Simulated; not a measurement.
The structure below was handed to an optimiser as a first guess. Formaldehyde (intended: SMILES C=O), every atom displaced at random, sigma 0.10 A.

```xyz
4

C      0.0271     0.0742     0.0480
O      1.1850    -0.2538     0.0100
H     -0.8641    -0.8559     0.1284
H     -0.3480     1.0355    -0.1864
```
Charge 0, spin multiplicity 1.

What does the optimisation end at, by frozen-core CCSD(T)/def2-TZVP, restricted as run?

After 8 energy evaluations the energy has fallen by 10.4 kcal/mol and the intended bonds are there. Against the start: Newly counted as bonds: C1–H3 (1.29 → 1.11 Å). The end point (C2v): minimum.

Final geometry:
```xyz
4

C     -0.0105     0.0024    -0.0004
O      1.1686    -0.2636     0.0397
H     -0.7880    -0.7747     0.1189
H     -0.3701     1.0360    -0.1582
```

Bonds are judged by distance (1.2 times the sum of covalent radii, 1.32 for bridging hydrogen, 1.5 where pieces are held stiffly; atoms across a flat four-ring of two O, N, S or halogen bridges, and doubly bridged s-block atoms, are not joined).
